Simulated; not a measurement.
Compare A (`OC1=CN1`) with its isomer B (`NC=C=O`).

Computed with an electronic-structure code on PBE0-D4/def2-TZVP structures; ΔE is electronic, products minus reactants. CCSD(T)/CBS is the MP2 limit (def2-TZVPP, def2-QZVPP) plus CCSD(T) − MP2 in def2-TZVPP, frozen cores. Functionals use def2-TZVPP. B3LYP here is the variant with VWN-RPA as its local correlation; programs differ in this. Each species was taken in one conformer, which may not be the lowest.

Problem. Which is lower in electronic energy at CCSD(T)/CBS, and by how much? (Estimate.)

Solution. Computed: B, by 222.9 kJ/mol.

Problem. Give E(B) − E(A) in kJ/mol with CCSD(T)/def2-TZVPP, LDA (SPW92), B3LYP, HF/def2-TZVPP, MP2/def2-TZVPP, CCSD(T)/def2-SVP, BLYP-D4. (Best estimate.)

Solution. Computed: CCSD(T)/def2-TZVPP -227.7, LDA (SPW92) -212.4, B3LYP -240.5, HF/def2-TZVPP -259.7, MP2/def2-TZVPP -227.3, CCSD(T)/def2-SVP -237.0, BLYP-D4 -240.6. None reverses the order clearly.

Problem. Does the order hold for the free energy at 298.15 K (harmonic terms from PBE0-D4)? (An estimate is asked.)

Solution. The calculation gave: Yes: G(B) − G(A) = -221.5 kJ/mol, for one conformer each.

Largest T1 diagnostic: 0.015.

Leaving LDA and LC-ωPBE aside and taking each functional with its dispersion term where it has one, the values, not all of them listed here, spread over 19.3 kJ/mol, from BHLYP-D4 to PBE-D4. LDA lies +12.3 kJ/mol from PBE without D4. In def2-TZVPP, CCSD(T) changes the Hartree–Fock value by +32.0 kJ/mol (the triples alone add +3.4 kJ/mol) and MP2 changes it by +32.4 kJ/mol.

Wall-clock times of runs on species here (7 atoms): BLYP-D4/def2-TZVPP single point (2 runs), 1.1 s each; PBE-D4/def2-TZVPP single point (2 runs), 1.4 s each; LC-wPBE/def2-TZVPP single point (2 runs), 1.4 s each; BHLYP-D4/def2-TZVPP single point (2 runs), 1.5 to 1.6 s each; PBE0-D4/def2-TZVP relaxation (2 runs), 15 to 22 s each; PBE0-D4/def2-TZVP vibrational analysis (2 runs), 46 to 47 s each. They ran on 2 threads of Arm Neoverse V2. The hosts were shared, and the program was a development build.
